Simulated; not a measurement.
**Molecular dynamics of CH2O3**

Input:

```yaml
crystal:
  periodic: [false, false, false]
  atoms:
    - { symbol: O, position_ang: [-0.653894, -0.88193, 0.748809] }
    - { symbol: C, position_ang: [-0.05456, -0.09189, 0.062761] }
    - { symbol: O, position_ang: [1.25789, -0.131559, -0.213535] }
    - { symbol: O, position_ang: [-0.588004, 0.974577, -0.552429] }
    - { symbol: H, position_ang: [1.614404, -0.910056, 0.243017] }
    - { symbol: H, position_ang: [-1.533635, 0.976659, -0.334722] }
basis:
  gaussian: { orbitals: def2-mTZVP }
hamiltonian:
  xc: b3lyp
  dispersion: d4
md:
  timestep: 2.0
  n_steps: 40
  ensemble: nve_milne
  temperature: 1000.0
  initial_velocities: maxwell_boltzmann
  seed: 119406
scf:
  lower_state_search: "off"
```

Launched with:

```bash
$ dft run input.yaml --threads 1 --pin off --max-ram 2048MiB --backend cpu --events-out ev --progress --plain --runs-dir out
```

It starts from a relaxed structure.

Output, in part (step lines, the closing report, with atoms numbered from 0):

```
md step     0: t =     0.00 fs  T =  1000.0 K  F+E_penalty+E_count = -7214.12494200 eV  E_kin = 0.517040 eV  conserved = -7213.60790200 eV  (17 SCF iters)
md step    33: t =    66.00 fs  T = 169513.1 K  F+E_penalty+E_count = -7198.71412692 eV  E_kin = 87.645070 eV  conserved = -7111.06905727 eV  (38 SCF iters)
md step    34: t =    68.00 fs  T = 1149095.3 K  F+E_penalty+E_count = -7198.56497064 eV  E_kin = 594.128219 eV  conserved = -6604.43675172 eV  (44 SCF iters)
md step    35: t =    70.00 fs  T = 1243651.9 K  F+E_penalty+E_count = -7198.38868967 eV  E_kin = 643.017798 eV  conserved = -6555.37089132 eV  (69 SCF iters)
md step    36: t =    72.00 fs  T = 169606.0 K  F+E_penalty+E_count = -7198.40523676 eV  E_kin = 87.693078 eV  conserved = -7110.71215898 eV  (38 SCF iters)
md step    37: t =    74.00 fs  T = 1147471.6 K  F+E_penalty+E_count = -7197.97641138 eV  E_kin = 593.288695 eV  conserved = -6604.68771657 eV  (57 SCF iters)
md step    38: t =    76.00 fs  T = 1241238.1 K  F+E_penalty+E_count = -7197.48028277 eV  E_kin = 641.769723 eV  conserved = -6555.71055938 eV  (76 SCF iters)
md step    39: t =    78.00 fs  T = 169804.3 K  F+E_penalty+E_count = -7197.60814171 eV  E_kin = 87.795597 eV  conserved = -7109.81254429 eV  (45 SCF iters)
[... lines left out ...]
md step    40: t =    80.00 fs  T = 1145275.6 K  F+E_penalty+E_count = -7197.40196743 eV  E_kin = 592.153267 eV  conserved = -6605.24870065 eV  (46 SCF iters)
Total energy: -7197.40238968 eV, -264.4996592461 hartree
Atom 0 at    -0.089401    -0.347831     0.513541 Å, force    -2.937492     0.293029    -0.741928 eV/Å
Atom 1 at    -0.049173     0.372096    -0.420271 Å, force     8.222047     1.030824    -0.315845 eV/Å
Atom 2 at     0.815557     4.445966    -0.692414 Å, force    -0.010138    -0.068716    -0.003681 eV/Å
Atom 3 at     0.794644     0.979586    -1.114658 Å, force    -5.274509    -1.255150     1.061491 eV/Å
Atom 4 at    11.106796   -92.875406    12.081929 Å, force    -0.000048     0.000115    -0.000001 eV/Å
Atom 5 at   -34.974554     6.201984    13.840679 Å, force     0.000140    -0.000103    -0.000037 eV/Å
Dipole moment:    -1.239500    -3.707187     1.059479 e Å
```

The steps, from the saved trajectory:

| time (fs) | T (K) | potential energy less start (eV) | conserved less start (meV/atom) |
| --- | --- | --- | --- |
| 0.0 | 1000 | 0.000 | 0.00 |
| 2.0 | 779 | 0.222 | 17.97 |
| 4.0 | 1043 | 0.340 | 60.36 |
| 6.0 | 453 | 0.393 | 18.38 |
| 8.0 | 222 | 0.534 | 22.00 |
| 10.0 | 875 | 0.948 | 147.27 |
| 12.0 | 3654 | 0.874 | 374.30 |
| 14.0 | 2041 | 0.292 | 138.39 |
| 16.0 | 1449 | 1.201 | 238.93 |
| 18.0 | 2652 | 0.272 | 187.66 |
| 20.0 | 1359 | 4.080 | 710.86 |
| 22.0 | 126457 | 6.458 | 11887.48 |
| 24.0 | 4373 | 7.036 | 1463.27 |
| 26.0 | 64126 | 7.839 | 6746.23 |
| 28.0 | 80527 | 7.721 | 8139.92 |
| 30.0 | 5727 | 7.689 | 1688.80 |
| 32.0 | 61723 | 8.000 | 6566.00 |
| 34.0 | 78236 | 8.802 | 8122.67 |
| 36.0 | 12480 | 9.586 | 2586.92 |
| 38.0 | 62323 | 9.207 | 6818.87 |
| 40.0 | 78108 | 9.307 | 8195.87 |
| 42.0 | 9267 | 8.295 | 2094.91 |
| 44.0 | 96752 | 25.780 | 12547.82 |
| 46.0 | 1790122 | 13.311 | 156393.08 |
| 48.0 | 142349 | 13.377 | 14410.10 |
| 50.0 | 1155230 | 13.527 | 101718.38 |
| 52.0 | 1248930 | 13.970 | 109866.62 |
| 54.0 | 169323 | 14.254 | 16880.66 |
| 56.0 | 1151884 | 14.797 | 101641.75 |
| 58.0 | 1245693 | 15.302 | 109809.64 |
| 60.0 | 168317 | 15.396 | 16984.21 |
| 62.0 | 1149607 | 15.573 | 101574.73 |
| 64.0 | 1244358 | 15.587 | 109742.16 |
| 66.0 | 169513 | 15.411 | 17089.81 |
| 68.0 | 1149095 | 15.560 | 101528.53 |
| 70.0 | 1243652 | 15.736 | 109706.17 |
| 72.0 | 169606 | 15.720 | 17149.29 |
| 74.0 | 1147472 | 16.149 | 101486.70 |
| 76.0 | 1241238 | 16.645 | 109649.56 |
| 78.0 | 169804 | 16.517 | 17299.23 |
| 80.0 | 1145276 | 16.723 | 101393.20 |

The run went to its last step. The conserved energy changed by up to 160000 meV per atom, so the integration failed: the time step of 2 fs is too long for the fastest motions that this run met, and the later frames carry no physical meaning.

Parted: C2–O3 1.34 → 4.17 Å, O3–H5 0.97 → 98.69 Å, O4–H6 0.97 → 39.12 Å. It ends as CO2 + H + H + O. Pairs count as bonded within 1.25 times the sum of covalent radii (0.12 Å more for H–H).

Last frame:

```xyz
6
Properties=species:S:1:pos:R:3
O -0.089 -0.348 0.513
C -0.049 0.372 -0.420
O 0.816 4.446 -0.692
O 0.795 0.980 -1.115
H 11.107 -92.875 12.082
H -34.975 6.202 13.841
```

The run took 76 s on 1 thread of Arm Neoverse V1 (shared host), peak memory 0.16 GiB.
